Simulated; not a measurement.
Pulling on the C1–Cl2 bond in CCl (multiplicity 2 held). Energies count from the point at 1.656 Å.


R- and RO- levels are restricted; in cc, def2 and unpolarised 6-31G sets they are followed outwards from rest. U- levels take the lowest unrestricted solution at each point, which mixes spins at long bonds. Curves can end on different states.

Cores are frozen in the correlated methods.

The values were computed with Gaussian orbitals.

Energies in kcal/mol.

```json
[
 {"R (Å)": "1.325", "U-HF/cc-pV(D+d)Z": "72.3", "U-MP2/cc-pV(D+d)Z": "71.2", "RO-SCS-MP2/cc-pV(D+d)Z": "71.6", "U-SCS-MP2/cc-pV(D+d)Z": "72.2"},
 {"R (Å)": "1.491", "U-HF/cc-pV(D+d)Z": "13.7", "U-MP2/cc-pV(D+d)Z": "12.8", "RO-SCS-MP2/cc-pV(D+d)Z": "13.1", "U-SCS-MP2/cc-pV(D+d)Z": "13.3"},
 {"R (Å)": "1.656", "U-HF/cc-pV(D+d)Z": "0.0", "U-MP2/cc-pV(D+d)Z": "0.0", "RO-SCS-MP2/cc-pV(D+d)Z": "0.0", "U-SCS-MP2/cc-pV(D+d)Z": "0.0"},
 {"R (Å)": "1.822", "U-HF/cc-pV(D+d)Z": "4.9", "U-MP2/cc-pV(D+d)Z": "6.0", "RO-SCS-MP2/cc-pV(D+d)Z": "5.4", "U-SCS-MP2/cc-pV(D+d)Z": "5.3"},
 {"R (Å)": "1.988", "U-HF/cc-pV(D+d)Z": "16.9", "U-MP2/cc-pV(D+d)Z": "19.1", "RO-SCS-MP2/cc-pV(D+d)Z": "18.0", "U-SCS-MP2/cc-pV(D+d)Z": "17.9"},
 {"R (Å)": "2.236", "U-HF/cc-pV(D+d)Z": "35.5", "U-MP2/cc-pV(D+d)Z": "50.4", "RO-SCS-MP2/cc-pV(D+d)Z": "40.1", "U-SCS-MP2/cc-pV(D+d)Z": "48.8"},
 {"R (Å)": "2.484", "U-HF/cc-pV(D+d)Z": "43.4", "U-MP2/cc-pV(D+d)Z": "70.6", "RO-SCS-MP2/cc-pV(D+d)Z": "61.2", "U-SCS-MP2/cc-pV(D+d)Z": "68.3"},
 {"R (Å)": "2.899", "U-HF/cc-pV(D+d)Z": "47.3", "U-MP2/cc-pV(D+d)Z": "81.2", "RO-SCS-MP2/cc-pV(D+d)Z": "89.4", "U-SCS-MP2/cc-pV(D+d)Z": "78.2"},
 {"R (Å)": "3.313", "U-HF/cc-pV(D+d)Z": "48.5", "U-MP2/cc-pV(D+d)Z": "84.3", "RO-SCS-MP2/cc-pV(D+d)Z": "107.9", "U-SCS-MP2/cc-pV(D+d)Z": "81.0"},
 {"R (Å)": "3.810", "U-HF/cc-pV(D+d)Z": "49.1", "U-MP2/cc-pV(D+d)Z": "85.5", "RO-SCS-MP2/cc-pV(D+d)Z": "118.5", "U-SCS-MP2/cc-pV(D+d)Z": "82.0"},
 {"R (Å)": "4.472", "U-HF/cc-pV(D+d)Z": "49.3", "U-MP2/cc-pV(D+d)Z": "85.9", "RO-SCS-MP2/cc-pV(D+d)Z": "117.0", "U-SCS-MP2/cc-pV(D+d)Z": "82.5"},
 {"R (Å)": "5.300", "U-HF/cc-pV(D+d)Z": "49.5", "U-MP2/cc-pV(D+d)Z": "86.1", "RO-SCS-MP2/cc-pV(D+d)Z": "101.1", "U-SCS-MP2/cc-pV(D+d)Z": "82.6"},
 {"R (Å)": "6.625", "U-HF/cc-pV(D+d)Z": "49.5", "U-MP2/cc-pV(D+d)Z": "86.1", "RO-SCS-MP2/cc-pV(D+d)Z": "65.0", "U-SCS-MP2/cc-pV(D+d)Z": "82.7"}
]
```

Doubts at one or more of the structures used: a spin-contaminated determinant (U-HF/cc-pV(D+d)Z, U-MP2/cc-pV(D+d)Z, U-SCS-MP2/cc-pV(D+d)Z); a restricted determinant that unrestricted orbitals would lower (RO-SCS-MP2/cc-pV(D+d)Z).
